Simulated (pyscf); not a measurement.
This saddle point was located with ωB97X-D3(BJ)/def2-SVP in PySCF.

```xyz
5

O     -0.4228     0.5396    -1.5402
Hf     1.3713     0.7886    -1.2532
O      1.2359     0.2132     0.4834
H     -0.7757     0.0753    -0.2804
H     -0.1228    -0.0524     0.5129
```

Surface: singlet, charge 0. Lowest wavenumbers (cm⁻¹): 2885i, 217, 286, 325, 882.

**Question.** Which two sides does it connect, and which bonds change?

**Answer.** O=Hf=O + H₂ <-> HO–Hf–OH [singlet], an addition across a multiple bond or ene-type step read from left to right: H–H broken and H–O, H–O formed. At ωB97M-D3(BJ)/def2-TZVP it lies +50.2 kcal/mol from the left side and +108.2 kcal/mol from the right (each side as separated species at their lowest minima found). From the product side, [O=Hf–OH]• + H• lies, by one bond made or cut, 35.5 kcal/mol under this saddle at ωB97M-D3(BJ)/def2-TZVP. The other spin state of HO–Hf–OH [singlet] is not in these data. One saddle was located; it need not be the lowest between these sides. One closed-shell reference is unstable to symmetry breaking; treat the single-reference values with care. Elements past Kr carry the def2 core potentials, without spin-orbit coupling.
